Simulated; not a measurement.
The input, for the program:

```yaml
crystal:
  periodic: [false, false, false]
  atoms:
    - {symbol: B, position_ang: [0.083220, -0.275274, 1.610402]}
    - {symbol: B, position_ang: [-0.081654, 0.463634, 0.161285]}
    - {symbol: F, position_ang: [-0.005034, -0.191023, -1.019776]}
    - {symbol: H, position_ang: [0.078075, 1.580230, 0.218668]}
basis:
  gaussian: {orbitals: cc-pVDZ}
magnetization: {spin_polarized: false, initial_magnetization: 2}
hamiltonian: {xc: hf}
scf: {lower_state_search: off}
output: {orbitals: {seedname: orbitals}}
```

```sh
$ dft run in.yaml --threads 1 --pin off --events-out ev --progress --plain --max-ram 2393MiB
```

Problem. Roughly how long does this take on 1 thread of Intel Xeon, shared host, and how much host memory?

Solution. 1.1 s wall and 0.08 GiB.

```
these checks for a lower state are left out or cut short: stability, starts, cluster_reference, orbital_swaps, neighbouring_geometries, increment
435 factors; integrals over basis functions are off by at most 9.1e-4 eV
mean field evaluation 1: about -4060.2350 eV, gradient 2.2e1 eV
mean field evaluation 2: about -4060.3685 eV, gradient 2.2e1 eV
mean field evaluation 4: about -4062.4273 eV, gradient 3.2e0 eV
mean field evaluation 8: about -4062.7094 eV, gradient 7.0e-1 eV
mean field evaluation 16: about -4062.7237 eV, gradient 1.5e-6 eV
mean field -4062.72366255 eV, -149.3023407856 hartree, gradient 2.0e-6 eV, S^2 2.000000; 0 other end points of the search recorded, 0 dependent functions left out
reference -4062.72366255 eV, -149.3023407856 hartree; 11, 9 occupied and 36, 38 virtual orbitals, 435 factors
Total energy: -4062.72366255 eV, -149.3023407856 hartree
Checks for a lower state left out: stability, starts, cluster_reference, orbital_swaps, neighbouring_geometries, increment
```
